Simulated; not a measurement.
1T (CdI2-type) TaSe2 (undistorted form, which takes a superstructure on cooling)

Calculation: PBE-D4 (PAW).

Settings: plane-wave cutoff 520 eV, scalar-relativistic PAW data made under PBE.

Cell (relaxed at this level):

Space group P-3m1 (No. 164); a = 3.4525 Å, b = 3.4525 Å, c = 6.2367 Å, α = 90.00°, β = 90.00°, γ = 120.00°

```tsv
atom	site	symmetry	x	y	z
Ta	1a	-3m.	0.0000	0.0000	0.0000
Se	2d	3m.	0.3333	0.6667	0.2672
```

| Item | Value |
|---|---|
| equilibrium volume per atom | 21.46 Å³/atom |
| lattice constant a | 3.453 Å |
| c axis length | 6.237 Å |

Note: the relaxation could not lower the start's symmetry, so the cell can be a saddle point above a distorted one; the bulk modulus comes from volumes at which shape and atoms were relaxed.

Spin–orbit coupling is not included.

Computed values are for the static lattice.

It cost around 19 core-minutes (rough) of CPU time.
